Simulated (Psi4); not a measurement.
# C2H3F (SMILES C=CF) at M06-2X/cc-pVDZ (sweep point 8)

Aim: the vertical ionisation energy of C2H3F at M06-2X/cc-pVDZ (sweep point 8), from 2 runs. 

Program for the calculation: Psi4 1.11.

6 further runs of the same task are left out: 4 that didn't finish, 2 set aside as unsound or not needed.

## 1. The molecule

C2H3F: 6 atoms, total charge 0, spin state singlet. SMILES: `C=CF`. The shape is that of a PBE0-D4/def2-TZVP optimisation.

Bond lengths: C1–C2 1.316 Å, C2–F3 1.336 Å, C1–H4 1.082 Å, C1–H5 1.081 Å, C2–H6 1.084 Å. Angles: C1–C2–F3 122.3°, C1–C2–H6 125.7°, F3–C2–H6 112.0°, C2–C1–H4 121.6°, C2–C1–H5 119.2°, H4–C1–H5 119.2°.

## 2. The energy at M06-2X/cc-pVDZ (sweep point 8)

job.dat reads:

```
memory 1.6 GB

molecule {
  0 1
  C     -1.01327115     0.14437508    -0.83677073
  C      0.92596580    -0.03080254     0.71167086
  F      1.82585338    -2.25330943     1.50327713
  H     -1.97268510    -1.51801700    -1.54315035
  H     -1.66333693     1.99196031    -1.41672768
  H      1.97684250     1.54466213     1.49420645
  units au
  symmetry c1
}

set basis cc-pVDZ
set reference rks
set puream true
set scf_type pk
set dft_radial_points 99
set dft_spherical_points 590

energy_value, wavefunction = energy("m06-2x", return_wfn=True)
```

The run is started by

```bash
psi4 -n 1 job.dat job.out
```

job.out:

```text
[...]
  Running in c1 symmetry.
[...]
  Nuclear repulsion =   67.793297876399720
[...]
  Multiplicity = 1
[...]
  Nalpha       = 12
  Nbeta        = 12
[...]
    Number of basis functions: 57
[...]
   @RKS iter   1:  -177.65069826271070   -3.87806e-01   7.97524e-03 ADIIS/DIIS
[...]
   @RKS iter   8:  -177.76004159867733   -6.87849e-08   7.94772e-07 DIIS
[...]
    Orbital Energies [Eh]
    ---------------------
    Doubly Occupied:
       1A    -25.260390     2A    -10.631328     3A    -10.547574
       4A     -1.365263     5A     -0.869935     6A     -0.694733
       7A     -0.610019     8A     -0.558130     9A     -0.550975
      10A     -0.475046    11A     -0.444241    12A     -0.324446
[...]
  @RKS Final Energy:  -177.76004159867733
   => Energetics <=
    Nuclear Repulsion Energy =             67.7932978763997198
    One-Electron Energy =                -377.5642748885835545
    Two-Electron Energy =                 142.7626059994042009
    DFT Exchange-Correlation Energy =     -10.7516705858977044
    Empirical Dispersion Energy =           0.0000000000000000
    VV10 Nonlocal Energy =                  0.0000000000000000
    Total Energy =                       -177.7600415986773328
[...]
 Multipole Moments:
 ------------------------------------------------------------------------------------
     Multipole            Electronic (a.u.)      Nuclear  (a.u.)        Total (a.u.)
 ------------------------------------------------------------------------------------
 L = 1.  Multiply by 2.5417464519 to convert [e a0] to [Debye]
 Dipole X            :          2.2818534           -2.4216048           -0.1397514
 Dipole Y            :         -2.4918941            2.9732680            0.4813740
 Dipole Z            :          1.8998178           -2.0273148           -0.1274970
 Magnitude           :                                                    0.5172106
[...]
```

Run time: 12 s. Hardware: 1 thread of Intel Xeon Platinum 8488C (Sapphire Rapids), shared host; peak memory 0.92 GiB.

## 3. The doublet cation

Edit job.dat of step 2 so:

```diff
@@ -1,5 +1,5 @@
-memory 1.6 GB
+memory 1600 mb
 
-molecule {
-  0 1
+molecule mol {
+  1 2
   C     -1.01327115     0.14437508    -0.83677073
@@ -15,3 +15,3 @@
 set basis cc-pVDZ
-set reference rks
+set reference uks
 set puream true
@@ -20,3 +20,4 @@
 set dft_spherical_points 590
+set maxiter 150
 
-energy_value, wavefunction = energy("m06-2x", return_wfn=True)
+e_tot, wfn = energy('m06-2x', return_wfn=True)
```

The run is started by

```bash
psi4 -n 1 job.dat job.out
```

job.out:

```text
[...]
  Running in c1 symmetry.
[...]
  Nuclear repulsion =   67.793297876399720
[...]
  Multiplicity = 2
[...]
  Nalpha       = 12
  Nbeta        = 11
[...]
    Number of basis functions: 57
[...]
   @UKS iter   1:  -177.34340110079648   -8.05089e-02   4.36670e-03 DIIS/ADIIS
[...]
   @UKS iter  10:  -177.37827938298122   -6.35768e-09   3.21611e-07 DIIS
[...]
   @S^2 Observed:                7.536643012E-01
[...]
    Orbital Energies [Eh]
    ---------------------
    Alpha Occupied:
       1A    -25.582853     2A    -10.982656     3A    -10.904243
       4A     -1.676613     5A     -1.223754     6A     -1.003279
       7A     -0.919834     8A     -0.876995     9A     -0.866784
      10A     -0.785255    11A     -0.751324    12A     -0.674682
    Alpha Virtual:
      13A     -0.265827    14A     -0.123403    15A     -0.097015
      16A     -0.076437    17A     -0.015535    18A      0.087823
      19A      0.188877    20A      0.219286    21A      0.248218
      22A      0.278765    23A      0.318077    24A      0.326152
      25A      0.435291    26A      0.459386    27A      0.539696
[...]
  @UKS Final Energy:  -177.37827938298122
   => Energetics <=
    Nuclear Repulsion Energy =             67.7932978763997198
    One-Electron Energy =                -369.9393098720269109
    Two-Electron Energy =                 135.3378128688730726
    DFT Exchange-Correlation Energy =     -10.5700802562270990
    Empirical Dispersion Energy =           0.0000000000000000
    VV10 Nonlocal Energy =                  0.0000000000000000
    Total Energy =                       -177.3782793829812192
[...]
 Multipole Moments:
 ------------------------------------------------------------------------------------
     Multipole            Electronic (a.u.)      Nuclear  (a.u.)        Total (a.u.)
 ------------------------------------------------------------------------------------
 L = 1.  Multiply by 2.5417464519 to convert [e a0] to [Debye]
 Dipole X            :          1.5875503           -2.4216048           -0.8340545
 Dipole Y            :         -1.7405548            2.9732680            1.2327133
 Dipole Z            :          1.3219104           -2.0273148           -0.7054045
 Magnitude           :                                                    1.6470654
[...]
```

It took 20 s on 1 thread of Intel Xeon Platinum 8488C (Sapphire Rapids), shared host; peak memory 0.92 GiB.

## 4. What came out

Level: M06-2X/cc-pVDZ (sweep point 8).

```
                                          quantity          value
                       singlet C2H3F: total energy  -177.76004 Eh
                      singlet C2H3F: dipole moment         1.31 D
                        singlet C2H3F: HOMO energy       -8.83 eV
                        singlet C2H3F: LUMO energy        1.65 eV
                      singlet C2H3F: HOMO–LUMO gap       10.48 eV
                      doublet cation: total energy  -177.37828 Eh
doublet cation: HOMO energy (highest over α and β)      -18.36 eV
 doublet cation: LUMO energy (lowest over α and β)      -11.79 eV
                              doublet cation: ⟨S²⟩          0.754
vertical ionisation energy (to the doublet cation)      10.388 eV
```

The vertical ionisation energy comes to 10.39 eV (240 kcal/mol). −ε(HOMO) before ionisation, 8.83 eV, is 1.56 eV below this ionisation energy.
